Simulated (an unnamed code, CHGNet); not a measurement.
For chalcopyrite AgAlS2, the machine-learned potential CHGNet 0.3.0 (trained on PBE and PBE+U data) gives:

```
Property                           Value
------------------------------  --------
equilibrium lattice constant a   5.788 Å
lattice parameter c             10.350 Å
```

### Question
What does r²SCAN+rVV10 in the unnamed code (PAW) give for the same quantities?

### Answer

- lattice constant a: 5.708 Å (decreases by 1.4 %)
- lattice parameter c: 10.293 Å (drops by 0.6 %)

Changes are worked out from the printed values.

Unless a cell is named, each level is at its own relaxed cell (CHGNet 0.3.0 21.67, r²SCAN+rVV10 20.96 Å³/atom).

The unnamed code's density-functional and Hartree–Fock values are scalar-relativistic unless marked +SOC, with PAW data made under PBE.

The unnamed code is an electronic-structure program.
